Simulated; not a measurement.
Program: an electronic-structure code.

Input file:

```yaml
crystal:
  periodic: [false, false, false]
  atoms:
    - { symbol: "N", position_ang: [-0.983112, 0.667075, -1.014871] }
    - { symbol: Al, position_ang: [0.23534, 0.481496, 0.26615] }
    - { symbol: "N", position_ang: [0.798344, -1.134308, 0.748067] }
    - { symbol: H, position_ang: [-1.429344, -0.07754, -1.541345] }
    - { symbol: H, position_ang: [-1.33806, 1.564874, -1.329364] }
    - { symbol: H, position_ang: [0.822174, 1.761629, 0.98121] }
    - { symbol: H, position_ang: [0.495786, -2.023229, 0.362013] }
    - { symbol: H, position_ang: [1.490972, -1.297097, 1.472439] }
magnetization:
  spin_polarized: true
basis:
  gaussian: { orbitals: def2-SVP }
hamiltonian:
  xc: b3lyp
  dispersion: d4
neb:
  order_check: false
  images: 7
  f_tol: 0.05
  max_iterations: 8
  final_atoms:
    - { symbol: "N", position_ang: [-0.983112, 0.667075, -1.014871] }
    - { symbol: Al, position_ang: [0.23534, 0.481496, 0.26615] }
    - { symbol: "N", position_ang: [0.798344, -1.134308, 0.748067] }
    - { symbol: H, position_ang: [-1.429344, -0.07754, -1.541345] }
    - { symbol: H, position_ang: [-1.33806, 1.564874, -1.329364] }
    - { symbol: H, position_ang: [0.822174, 1.761629, 0.98121] }
    - { symbol: H, position_ang: [0.495786, -2.023229, 0.362013] }
    - { symbol: H, position_ang: [1.490972, -1.297097, 1.472439] }
  initial_path: idpp
```

Launched with:

```bash
$ dft run input.yaml --threads 2 --pin off --max-ram 3072MiB --backend cpu --events-out ev --progress --plain --runs-dir out
```

What does the program answer?

The input was rejected before any iteration.

```
Error: invalid value for `neb.final_atoms`: is identical to crystal.atoms — the two endpoints must differ for a path to exist
```

Run time: the B3LYP-D4/def2-SVP path search behind this (8 atoms in its input) lasted 0.07 s of wall time on 2 threads of AMD EPYC 7R43 (Zen 3). The host was shared, and the program was a development build.
